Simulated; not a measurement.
Abstraction of F: C3H7FO + CH3 → C3H7O + CH3F

Species: C3H7FO (2-fluoroethyl methyl ether) `COCCF`, singlet; CH3 (methyl radical) `[CH3]`, doublet; C3H7O `[CH2]COC`, doublet; CH3F (fluoromethane) `CF`, singlet. A radical takes F: the energy is the difference in strength between two C–F bonds in different surroundings.

Shapes, held fixed at every level: PBE0-D4/def2-TZVP. Flexible molecules stand in one conformer, not always the lowest. Programs: an electronic-structure code. The zero-point and thermal change to 298 K, harmonic and unscaled (PBE0-D4/def2-TZVP), is +1.5 kJ/mol.

Question: Estimate ΔH(298 K) of this reaction.

Answer: The highest level, CCSD(T)/CBS estimate, gives ΔH(298 K) = +7.1 kJ/mol; the levels span +0.1 to +13.9. The column of differences is taken from that level and isn't an error. No measured value is set beside it here. Open shells run unrestricted unless RO is named. The CBS estimate extrapolates MP2 from def2-TZVPP and def2-QZVPP and adds CCSD(T) − MP2 in the triple-zeta set, cores frozen. Core time is wall time times threads, on shared x86 and Arm servers, and rough.

```
                level                   kind  ΔH(298 K) (kJ/mol)  less CCSD(T)/CBS estimate core time (sum over the molecules)
     SPW92/def2-TZVPP                    LDA                +0.1                       -7.0                               15 s
 r2SCAN-D4/def2-TZVPP               meta-GGA                +5.7                       -1.4                               48 s
  BHLYP-D4/def2-TZVPP          global hybrid                +6.1                       -1.0                               36 s
r2SCAN0-D4/def2-TZVPP          global hybrid                +5.8                       -1.3                               51 s
     CCSD(T)/def2-SVP  coupled cluster or CI               +13.9                       +6.8                               76 s
   CCSD(T)/def2-TZVPP  coupled cluster or CI                +8.9                       +1.8                             11 min
 CCSD(T)/CBS estimate  coupled cluster or CI                +7.1                        0.0                             14 min
```

Cost: 28 of the runs behind this (inputs of 4 to 12 atoms) took 0.25 s to 6.3 min of wall time each (median 2.7 s), on 2 to 4 threads of Arm Neoverse V1 (where recorded), plus one NVIDIA H100 GPU for one of the runs. For example: BHLYP-D4/def2-TZVPP single point (4 runs), 0.35 to 13 s each on 2 to 4 threads; r2SCAN-D4/def2-TZVPP single point (4 runs), 0.9 to 14 s each on 2 to 4 threads; CCSD(T)/def2-SVP single point (4 runs), 0.25 to 27 s each on 2 to 4 threads; PBE0-D4/def2-TZVP vibrational analysis (4 runs), 3.1 s to 6.3 min each on 2 to 4 threads. This isn't a like-for-like benchmark. Some hosts and some GPUs were shared with other jobs. The program was a development build.
